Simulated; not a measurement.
**Omega Ti (model structure): lattice parameter c by level of theory**

No measured value is used here.

```json
[
 {"level (code)": "LDA", "value (Å)": "2.770"},
 {"level (code)": "PBE", "value (Å)": "2.833"},
 {"level (code)": "PBE-D3(BJ)", "value (Å)": "2.785"},
 {"level (code)": "r²SCAN-D4", "value (Å)": "[?]"},
 {"level (code)": "r²SCAN+rVV10", "value (Å)": "2.819"}
]
```

**Question.** Some entries are withheld; supply them.

**Answer.** 
- r²SCAN-D4, value (Å): 2.822

The crystal itself was run without spin with LDA, PBE, PBE-D3(BJ), r²SCAN-D4, r²SCAN+rVV10; a magnetic state was not tried in these runs. The program's density-functional and Hartree–Fock values are scalar-relativistic unless marked +SOC, with PAW data made under PBE.

A model structure was made by putting elements into a prototype or built by hand; it is no filed structure, need not be a known phase, and can be a saddle point held by its symmetry.
